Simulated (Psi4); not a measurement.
# C2H3FO (SMILES FC1CO1): HF/def2-SVPD

What is the vertical singlet–triplet gap of C2H3FO at HF/def2-SVPD? 

Program for the calculation: Psi4 1.11.

5 further runs of the same task are left out: 4 that didn't finish, 1 set aside as unsound or not needed.

**1. The structure to begin with**

The species is C2H3FO (7 atoms), meant as a singlet with charge 0. SMILES: `FC1CO1`. The coordinates come from a PBE0-D4/def2-TZVP relaxation.

Bond lengths: F1–C2 1.351 Å, C2–C3 1.449 Å, C2–O4 1.374 Å, C3–O4 1.439 Å, C2–H5 1.087 Å, C3–H6 1.086 Å, C3–H7 1.086 Å. Some angles: F1–C2–C3 118.9°, F1–C2–O4 115.5°, C3–C2–O4 61.2°, C2–C3–O4 56.8°, C2–O4–C3 62.0°, F1–C2–H5 110.6°, C3–C2–H5 124.3°, O4–C2–H5 117.4°, C2–C3–H6 120.8°, C2–C3–H7 118.0°.

**2. The energy at HF/def2-SVPD**

The input, c2h3fo.inp:

```
memory 1.6 GB

molecule geom {
  0 1
  F     -1.230100    -1.269700    -0.057100
  C     -0.627800    -0.077500    -0.262000
  C      0.671400     0.163600     0.333400
  O      0.484900    -0.107900    -1.067700
  H     -1.366000     0.696000    -0.457000
  H      0.995700     1.172200     0.572500
  H      1.133100    -0.644700     0.892200
  symmetry c1
}

set basis def2-SVPD
set puream true
set e_convergence 1e-09
set d_convergence 1e-08
set scf_type pk

result, w = energy("hf", return_wfn=True)
oeprop(w, "MULLIKEN_CHARGES", "LOWDIN_CHARGES", "WIBERG_LOWDIN_INDICES", title="HF")
```

Launch:

```bash
$ psi4 -i c2h3fo.inp -o c2h3fo.out -n 1
```

c2h3fo.out:

```text
[...]
  Running in c1 symmetry.
[...]
  Nuclear repulsion =  124.094769302208306
[...]
  Multiplicity = 1
[...]
  Nalpha       = 16
  Nbeta        = 16
[...]
    Number of basis functions: 110
[...]
   @RHF iter   1:  -251.47557122080570   -3.17523e-01   3.54158e-03 ADIIS/DIIS
[...]
   @RHF iter  12:  -251.54641399730576   -8.24230e-13   2.59290e-09 DIIS
[...]
    Orbital Energies [Eh]
    ---------------------
    Doubly Occupied:
       1A    -26.310464     2A    -20.599158     3A    -11.391555
       4A    -11.313749     5A     -1.613106     6A     -1.441213
       7A     -0.946988     8A     -0.888699     9A     -0.777243
      10A     -0.738469    11A     -0.700674    12A     -0.647968
      13A     -0.622396    14A     -0.564744    15A     -0.491843
      16A     -0.471333
[...]
  @RHF Final Energy:  -251.54641399730576
   => Energetics <=
    Nuclear Repulsion Energy =            124.0947693022083058
    One-Electron Energy =                -592.2431641699290594
    Two-Electron Energy =                 216.6019808704149909
    Total Energy =                       -251.5464139973057627
[...]
 Multipole Moments:
 ------------------------------------------------------------------------------------
     Multipole            Electronic (a.u.)      Nuclear  (a.u.)        Total (a.u.)
 ------------------------------------------------------------------------------------
 L = 1.  Multiply by 2.5417464519 to convert [e a0] to [Debye]
 Dipole X            :         -2.2282588            2.3105970            0.0823382
 Dipole Y            :         -2.2951445            3.0567862            0.7616417
 Dipole Z            :         -0.7815271            1.4856372            0.7041101
 Magnitude           :                                                    1.0405041
[...]
  Mulliken Charges: (a.u.)
   Center  Symbol    Alpha    Beta     Spin     Total
       1     F     4.81223  4.81223  0.00000 -0.62446
       2     C     2.40110  2.40110  0.00000  1.19781
       3     C     2.81113  2.81113  0.00000  0.37775
       4     O     4.42424  4.42424  0.00000 -0.84848
       5     H     0.54195  0.54195  0.00000 -0.08390
       6     H     0.51937  0.51937  0.00000 -0.03874
       7     H     0.48999  0.48999  0.00000  0.02003
   Total alpha = 16.00000, Total beta = 16.00000, Total charge =  0.00000
  Lowdin Charges: (a.u.)
[...]
```

Run time: 5.1 s. Hardware: 1 thread of Intel Xeon Platinum 8375C at 2.90GHz (Ice Lake), shared host; peak memory 0.46 GiB.

**3. The triplet: energy and gradient at UHF/def2-SVPD**

The input, job.py:

```python
import psi4

psi4.set_memory(1600000000)
psi4.set_num_threads(1)
psi4.core.set_output_file('c2h3fo.out', False)

molecule = psi4.geometry("""
0 3
F     -1.230100    -1.269700    -0.057100
C     -0.627800    -0.077500    -0.262000
C      0.671400     0.163600     0.333400
O      0.484900    -0.107900    -1.067700
H     -1.366000     0.696000    -0.457000
H      0.995700     1.172200     0.572500
H      1.133100    -0.644700     0.892200
symmetry c1
""")

options = {'basis': 'def2-SVPD', 'reference': 'uhf', 'puream': True, 'e_convergence': 1e-09, 'd_convergence': 1e-06, 'scf_type': 'pk', 'maxiter': 100, 'soscf': True, 'soscf_start_convergence': 0.001}
psi4.set_options(options)

result, w = psi4.gradient('hf', return_wfn=True)
print('gradient / Eh bohr^-1')
print(result.np.round(6))
print(f'energy = {w.energy():.10f} Eh')
```

Launch:

```bash
$ python job.py
```

c2h3fo.out:

```text
[...]
  Running in c1 symmetry.
[...]
  Nuclear repulsion =  124.094769302208306
[...]
  Multiplicity = 3
[...]
  Nalpha       = 17
  Nbeta        = 15
[...]
    Number of basis functions: 110
[...]
   @UHF iter   1:  -251.11881736987968    3.92308e-02   3.84898e-03 ADIIS/DIIS
[...]
   @UHF iter  27:  -251.26393872384438   -7.04574e-10   7.80851e-08 SOSCF, nmicro=conv
[...]
   @S^2 Observed:                2.016811793E+00
[...]
    Orbital Energies [Eh]
    ---------------------
    Alpha Occupied:
       1A    -26.347960     2A    -20.754112     3A    -11.413638
       4A    -11.291278     5A     -1.661807     6A     -1.593518
       7A     -1.021825     8A     -0.943856     9A     -0.871099
      10A     -0.808156    11A     -0.741172    12A     -0.734510
      13A     -0.711953    14A     -0.639652    15A     -0.587560
      16A     -0.534087    17A     -0.128940
    Alpha Virtual:
      18A      0.086202    19A      0.113234    20A      0.131741
      21A      0.144608    22A      0.183061    23A      0.188553
      24A      0.199191    25A      0.221213    26A      0.226216
[...]
  @UHF Final Energy:  -251.26393872384438
   => Energetics <=
    Nuclear Repulsion Energy =            124.0947693022083058
    One-Electron Energy =                -590.5831595404531527
    Two-Electron Energy =                 215.2244515144004708
    Total Energy =                       -251.2639387238443760
  UHF NO Occupations:
  HONO-2 :   15  A 1.9965479
  HONO-1 :   16  A 1.0000000
[...]
 Multipole Moments:
 ------------------------------------------------------------------------------------
     Multipole            Electronic (a.u.)      Nuclear  (a.u.)        Total (a.u.)
 ------------------------------------------------------------------------------------
 L = 1.  Multiply by 2.5417464519 to convert [e a0] to [Debye]
 Dipole X            :         -2.7048359            2.3105970           -0.3942389
 Dipole Y            :         -2.5883398            3.0567862            0.4684464
 Dipole Z            :         -2.0206094            1.4856372           -0.5349722
 Magnitude           :                                                    0.8130570
[...]
  -Total Gradient:
     Atom            X                  Y                   Z
    ------   -----------------  -----------------  -----------------
       1       -0.017208464701    -0.021681431512     0.018192582734
       2        0.027733763488     0.009019387803    -0.058697966065
       3       -0.012843935972    -0.047908812912    -0.220450950140
       4        0.010768680432     0.057472931470     0.248375118674
       5       -0.007477546347     0.001592768894     0.008573133540
       6        0.002120250846     0.003845740410    -0.000573824164
       7       -0.003092747745    -0.002340584152     0.004581905420
[...]
```

On the terminal:

```text
gradient / Eh bohr^-1
[[-0.017208 -0.021681  0.018193]
 [ 0.027734  0.009019 -0.058698]
 [-0.012844 -0.047909 -0.220451]
 [ 0.010769  0.057473  0.248375]
 [-0.007478  0.001593  0.008573]
 [ 0.00212   0.003846 -0.000574]
 [-0.003093 -0.002341  0.004582]]
energy = -251.2639387238 Eh
```

Wall time 61 s (1 thread of Intel Xeon Platinum 8375C at 2.90GHz (Ice Lake), shared host); peak memory 0.46 GiB.

**4. Summary of results**

At HF/def2-SVPD:

| quantity | value |
| --- | --- |
| singlet: total energy | -251.54641 Eh |
| singlet: dipole moment | 2.64 D |
| singlet: HOMO energy | -12.83 eV |
| singlet: LUMO energy | 2.64 eV |
| singlet: HOMO–LUMO gap | 15.47 eV |
| triplet: total energy | -251.26394 Eh |
| triplet: dipole moment | 2.07 D |
| triplet: HOMO energy (highest over α and β) | -3.51 eV |
| triplet: LUMO energy (lowest over α and β) | -0.47 eV |
| triplet: ⟨S²⟩ | 2.017 |
| triplet: largest force on an atom | 13.121 eV/Å |
| vertical energy of the triplet above the singlet | 7.687 eV |

In words: At this shape the triplet lies 7.69 eV (177 kcal/mol) above the singlet. Mulliken charges (singlet) run from -0.85 on O4 to +1.20 on C2; in a basis this large or diffuse they mean little.
